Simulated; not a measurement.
A made-up structure of C3H6N (charge +1), singlet:

```json
{"atom": "C1", "x (Å)": "-1.0220", "y (Å)": "1.5438", "z (Å)": "-0.9033"}
{"atom": "C2", "x (Å)": "-0.5724", "y (Å)": "0.4007", "z (Å)": "-0.4961"}
{"atom": "C3", "x (Å)": "0.9718", "y (Å)": "-0.8664", "z (Å)": "0.8463"}
{"atom": "N4", "x (Å)": "-0.1511", "y (Å)": "-0.7651", "z (Å)": "-0.1126"}
{"atom": "H5", "x (Å)": "-0.6145", "y (Å)": "2.0208", "z (Å)": "-1.7900"}
{"atom": "H6", "x (Å)": "-1.8224", "y (Å)": "2.0508", "z (Å)": "-0.3721"}
{"atom": "H7", "x (Å)": "-0.5231", "y (Å)": "-1.6669", "z (Å)": "-0.4107"}
{"atom": "H8", "x (Å)": "1.7910", "y (Å)": "-1.3969", "z (Å)": "0.4327"}
{"atom": "H9", "x (Å)": "1.3129", "y (Å)": "0.1006", "z (Å)": "1.1146"}
{"atom": "H10", "x (Å)": "0.6822", "y (Å)": "-1.3670", "z (Å)": "1.7346"}
```

It is relaxed with PBE-D4/def2-SVP and then PBE0-D4/def2-TZVP. Atoms count as bonded within 1.22 times the sum of their covalent radii (H–H: 0.88 Å). The end point is not checked to be a true minimum.

Does its bonding change? (A judgement: the text doesn't fix the answer.)

Computed: No: no bond forms or breaks.

Where it ends: The first stage lowers the energy by 0.27 eV in 7 steps. It ends as C₃H₆N ([CH2][C][NH][CH3]), total charge +1:
C1  (-1.027, 1.511, -0.907)
C2  (-0.571, 0.387, -0.495)
C3  (0.996, -0.859, 0.867)
N4  (-0.118, -0.702, -0.085)
H5  (-0.615, 1.975, -1.800)
H6  (-1.833, 2.006, -0.371)
H7  (-0.548, -1.560, -0.433)
H8  (1.786, -1.429, 0.378)
H9  (1.355, 0.127, 1.151)
H10  (0.628, -1.400, 1.738)
(Å)

Labels in which every atom is bracketed show which atoms are joined, not bond orders.

For scale, one of the runs: PBE0-D4/def2-TZVP relaxation, 160 basis functions, launched by `dft run in.yaml --threads 2 --pin off --events-out ev --progress --plain --max-ram 4352MiB`. Hardware: 2 CPU threads of an Arm Neoverse V2, shared host. Wall time about 27 s.
